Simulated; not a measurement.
# One shape, several levels: quartet AlO

Wanted: a comparison of 5 runs (UHF/3-21G, UCAM-B3LYP/6-31G, UPBE/3-21G, UPBE0/6-31G, USVWN5/6-31G) of quartet AlO. 

The results are computed with an electronic-structure code.

74 further runs of the same task are left out: 3 that didn't finish, 71 set aside as unsound or not needed.

### Step 1. The system as given

AlO: 2 atoms, total charge 0, spin state quartet. As SMILES of the parent species, `[O]=[Al]`. Geometry: a GFN2-xTB relaxation, a rough one for these elements and not checked as a minimum. That shape belongs to the parent species and isn't relaxed for this state.

Bond lengths: O1–Al2 1.570 Å.

### Step 2. A single-point energy at UHF/3-21G (run 1)

Input file in.yaml:

```yaml
crystal:
  periodic: [false, false, false]
  atoms:
    - {symbol: O, position_ang: [0.000000, 0.000000, 0.000000]}
    - {symbol: Al, position_ang: [0.000000, 0.000000, 1.570050]}
basis:
  gaussian: {orbitals: 3-21G.json}
hamiltonian: {xc: hf}
magnetization: {spin_polarized: true, initial_magnetization: 3}
accuracy: high
```

The basis set 3-21G is read from a file made from the Basis Set Exchange's data (not shown).

Command:

```
dft run in.yaml --threads 1 --pin off --max-ram 2610MiB --events-out events.jsonl --progress --plain --runs-dir runs
```

The program printed:

```text
Warning: RAYON_NUM_THREADS=1 ignored (pool sized by the plan → 1); use --threads N
Functional definition: HF
  name "HF"
  exchange = exact_x
  correlation = 0
411 factors; integrals over basis functions are off by at most 4.9e-9 eV
mean field evaluation 1: about -8567.7623 eV, gradient 8.1e0 eV
mean field evaluation 2: about -8567.8827 eV, gradient 8.0e0 eV
mean field evaluation 4: about -8568.7719 eV, gradient 2.2e0 eV
mean field evaluation 8: about -8568.8951 eV, gradient 4.2e-1 eV
mean field evaluation 16: about -8568.8996 eV, gradient 9.3e-6 eV
mean field evaluation 32: about -8568.8996 eV, gradient 1.6e-8 eV
mean field evaluation 64: about -8562.3268 eV, gradient 1.6e1 eV
mean field evaluation 96: about -8569.2286 eV, gradient 1.4e-1 eV
mean field evaluation 128: about -8566.5544 eV, gradient 1.4e1 eV
mean field evaluation 160: about -8564.0691 eV, gradient 1.4e1 eV
mean field evaluation 192: about -8567.8676 eV, gradient 8.7e-2 eV
mean field evaluation 224: about -8555.5426 eV, gradient 1.4e1 eV
mean field -8569.23124523 eV, -314.9134398285 hartree, gradient 4.4e-8 eV, S^2 3.752248; 4 other end points of the search recorded, 0 dependent functions left out
reference -8569.23124523 eV, -314.9134398285 hartree; 12, 9 occupied and 10, 13 virtual orbitals, 411 factors
Total energy: -8569.23124523 eV, -314.9134398285 hartree
```

It took 0.16 s on 1 thread of AMD EPYC 9R45 (Zen 5), shared host.

### Step 3. The energy at UCAM-B3LYP/6-31G (run 2)

Input file in.yaml:

```yaml
crystal:
  periodic: [false, false, false]
  atoms:
    - symbol: O
      position_ang: [0.000000, 0.000000, 0.000000]
    - symbol: Al
      position_ang: [0.000000, 0.000000, 1.570050]
basis:
  gaussian:
    orbitals: 6-31G
total_charge: 0
magnetization:
  spin_polarized: true
  initial_magnetization: 3
hamiltonian:
  xc: {name: CAM-B3LYP}
accuracy: high
```

Command:

```
dft run in.yaml --threads 1 --pin off --max-ram 2610MiB --events-out events.jsonl --progress --plain --runs-dir runs
```

The program printed:

```text
Warning: RAYON_NUM_THREADS=1 ignored (pool sized by the plan → 1); use --threads N
Functional definition: CAM-B3LYP
  name "CAM-B3LYP"
  parameter alpha = 0.19
  parameter beta = 0.46
  parameter omega = 0.33/bohr
  parameter ac = 0.81
  exchange = (1 - alpha - beta)*b88_x + beta*b88_x_sr(omega) + alpha*exact_x + beta*exact_x_lr(omega)
  correlation = (1 - ac)*vwn5_c + ac*lyp_c
415 factors; integrals over basis functions are off by at most 2.7e-9 eV
170 factors; integrals over basis functions are off by at most 1.6e-9 eV
mean field evaluation 1: about -8634.2051 eV, gradient 1.9e1 eV
mean field evaluation 2: about -8633.2535 eV, gradient 2.5e1 eV
mean field evaluation 4: about -8635.8136 eV, gradient 3.6e-1 eV
mean field evaluation 8: about -8635.8346 eV, gradient 2.0e-2 eV
mean field evaluation 16: about -8635.8346 eV, gradient 1.9e-5 eV
mean field evaluation 32: about -8635.7864 eV, gradient 1.2e0 eV
mean field -8636.14552007 eV, -317.3724940730 hartree, gradient 6.0e-8 eV, S^2 3.751875; 4 other end points of the search recorded, 0 dependent functions left out
reference -8636.14553265 eV, -317.3724945351 hartree; 12, 9 occupied and 10, 13 virtual orbitals, 415 factors
Total energy: -8636.14553265 eV, -317.3724945351 hartree
```

Run time: 1.5 s. Hardware: 1 thread of AMD EPYC 9R45 (Zen 5), shared host; peak memory 0.13 GiB.

### Step 4. A single-point energy at UPBE/3-21G (run 3)

Input file job.yaml:

```yaml
crystal:
  periodic: [false, false, false]
  atoms:
    - {symbol: O, position_ang: [0.000000, 0.000000, 0.000000]}
    - {symbol: Al, position_ang: [0.000000, 0.000000, 1.570050]}
basis:
  gaussian: {orbitals: 3-21G.json}
magnetization: {spin_polarized: true, initial_magnetization: 3}
hamiltonian: {xc: pbe}
accuracy: high
```

The basis set 3-21G is read from a file made from the Basis Set Exchange's data (not shown).

Command:

```
dft run job.yaml --threads 1 --pin off --max-ram 2610MiB --events-out events.jsonl --progress --plain --runs-dir runs
```

The program printed:

```text
Warning: RAYON_NUM_THREADS=1 ignored (pool sized by the plan → 1); use --threads N
Functional definition: PBE
  name "PBE"
  parameter kappa = 0.804
  parameter beta = 0.06672455060314922
  exchange = pbe_x(kappa = kappa, mu = beta*pi^2/3)
  correlation = pbe_c(beta = beta)
411 factors; integrals over basis functions are off by at most 4.9e-9 eV
mean field evaluation 1: about -8582.2401 eV, gradient 2.2e1 eV
mean field evaluation 2: about -8552.8815 eV, gradient 7.4e1 eV
mean field evaluation 4: about -8584.3411 eV, gradient 3.2e0 eV
mean field evaluation 8: about -8584.3959 eV, gradient 1.8e-2 eV
mean field evaluation 16: about -8584.3959 eV, gradient 6.6e-7 eV
mean field evaluation 32: about -8582.7659 eV, gradient 3.5e0 eV
mean field evaluation 64: about -8584.3231 eV, gradient 5.8e-1 eV
mean field -8584.39588379 eV, -315.4707300167 hartree, gradient 2.8e-8 eV, S^2 3.750697; 8 other end points of the search recorded, 0 dependent functions left out
reference -8584.39588637 eV, -315.4707301115 hartree; 12, 9 occupied and 10, 13 virtual orbitals, 411 factors
Total energy: -8584.39588637 eV, -315.4707301115 hartree
```

Wall time 1.2 s (1 thread of AMD EPYC 9R45 (Zen 5), shared host).

Run 4 isn't shown in full; the table further down has it.

### Step 5. The energy at USVWN5/6-31G (run 5)

Input file in.yaml:

```yaml
crystal:
  periodic: [false, false, false]
  atoms:
    - {symbol: O, position_ang: [0.000000, 0.000000, 0.000000]}
    - {symbol: Al, position_ang: [0.000000, 0.000000, 1.570050]}
basis:
  gaussian:
    orbitals: 6-31G
magnetization:
  spin_polarized: true
  initial_magnetization: 3
hamiltonian:
  xc: {name: SVWN5}
accuracy: high
```

Command:

```
dft run in.yaml --threads 1 --pin off --max-ram 2610MiB --events-out events.jsonl --progress --plain --runs-dir runs
```

The program printed:

```text
Warning: RAYON_NUM_THREADS=1 ignored (pool sized by the plan → 1); use --threads N
Functional definition: SVWN5
  name "SVWN5"
  exchange = slater_x
  correlation = vwn5_c
415 factors; integrals over basis functions are off by at most 2.7e-9 eV
mean field evaluation 1: about -8590.2733 eV, gradient 2.5e1 eV
mean field evaluation 2: about -8552.9523 eV, gradient 8.2e1 eV
mean field evaluation 4: about -8592.6958 eV, gradient 4.9e0 eV
mean field evaluation 8: about -8592.8311 eV, gradient 2.1e0 eV
mean field evaluation 16: about -8593.2027 eV, gradient 4.3e-3 eV
mean field evaluation 32: about -8592.8740 eV, gradient 4.5e-5 eV
mean field evaluation 64: about -8593.2027 eV, gradient 1.4e-5 eV
mean field evaluation 96: about -8593.2027 eV, gradient 5.5e-8 eV
mean field evaluation 128: about -8592.8818 eV, gradient 2.2e0 eV
mean field -8593.20266621 eV, -315.7943733012 hartree, gradient 5.0e-8 eV, S^2 3.751103; 9 other end points of the search recorded, 0 dependent functions left out
reference -8593.20266849 eV, -315.7943733850 hartree; 12, 9 occupied and 10, 13 virtual orbitals, 415 factors
Total energy: -8593.20266849 eV, -315.7943733850 hartree
```

Run time: 1.1 s. Hardware: 1 thread of AMD EPYC 9R45 (Zen 5), shared host.

### Step 6. The series

```
run             level  energy (Eh)   ⟨S²⟩  wall time
  1         UHF/3-21G  -314.913440  3.752     0.16 s
  2  UCAM-B3LYP/6-31G  -317.372495  3.752      1.5 s
  3        UPBE/3-21G  -315.470730  3.751      1.2 s
  4       UPBE0/6-31G  -317.205587  3.751     0.64 s
  5      USVWN5/6-31G  -315.794373  3.751      1.1 s
```

### Step 7. Outcome

```
           quantity          value
run 5: total energy  -315.79437 Eh
        run 5: ⟨S²⟩          3.751
```

In words: Totals of different functionals can't be ranked against each other. All runs together took 4.6 s, the longest 1.5 s.
